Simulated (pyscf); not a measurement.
This saddle point was located with ωB97X-D3(BJ)/def2-SVP in PySCF.

```xyz
29

Ti     0.8148     0.8740    -0.4534
N     -0.6635    -0.1015     0.7654
C     -1.3123     0.8555     1.6561
C     -2.7560     0.4998     2.0184
C     -0.3353    -1.3794     1.3753
C      0.1194    -2.4001     0.3365
N      1.8404     0.9644     1.1303
N      0.5037     2.6972    -0.8316
N      2.0232    -0.0375    -1.5858
H     -0.7141     0.9827     2.5808
H     -1.3007     1.8374     1.1530
H     -2.8219    -0.4499     2.5718
H     -3.3692     0.4039     1.1077
H     -3.2016     1.2838     2.6518
H      0.4612    -1.2493     2.1377
H     -1.2096    -1.7874     1.9169
H      0.4148    -3.3440     0.8207
H     -0.6941    -2.6215    -0.3736
H      0.9761    -2.0210    -0.2433
H      2.7661     1.3926     1.1133
H      1.6378     0.6269     2.0667
H      0.2426     3.0584    -1.7455
H      0.7950     3.4551    -0.2207
H      1.9231    -0.1165    -2.5944
H      2.9197    -0.4094    -1.2856
N     -0.8830     0.2603    -1.6588
H     -1.1247    -0.1052    -0.4381
H     -0.7762    -0.4952    -2.3337
H     -1.5047     0.9670    -2.0480
```

Surface: singlet, charge 0. Lowest wavenumbers (cm⁻¹): 1322i, 56, 61, 81, 115.

Name the species on either side of this saddle.

H₃C–CH₂–N(CH₂–CH₃)–Ti(NH₂)(NH₂)–NH₂ + ammonia (NH₃) ⇌ H₂N–Ti(NH₂)(NH₂)–NH₂ + H₃C–CH₂–NH–CH₂–CH₃, a four-centre exchange read from left to right: N–Ti, H–N broken and N–Ti, H–N formed. At ωB97M-D3(BJ)/def2-TZVP it lies +38.9 kJ/mol from the left side and +30.7 kJ/mol from the right (each side as separated species at their lowest minima found). On the reactant side the descent ends in an adduct with a N–Ti contact, 42.6 kJ/mol under the separated species and 76.9 kJ/mol under the saddle at ωB97X-D3(BJ)/def2-TZVP. On the product side the descent ends in an adduct with a N–Ti contact, 38.7 kJ/mol under the separated species and 56.6 kJ/mol under the saddle at ωB97X-D3(BJ)/def2-TZVP. What is counted as formed (N–Ti) is already present as a longer contact in the reactant adduct; forming that adduct is a step of its own. What is counted as broken (N–Ti) persists as a longer contact in the product adduct; parting that adduct is a step of its own. H₃C–CH₂–NH–CH₂–CH₃ lies 28.0 kJ/mol over its isomer H₃C–CH(CH₃)–CH₂–NH₂, and others may lie lower still (electronic energy, ωB97M-D3(BJ)). This is the saddle that the search found; another between the same sides may lie lower.
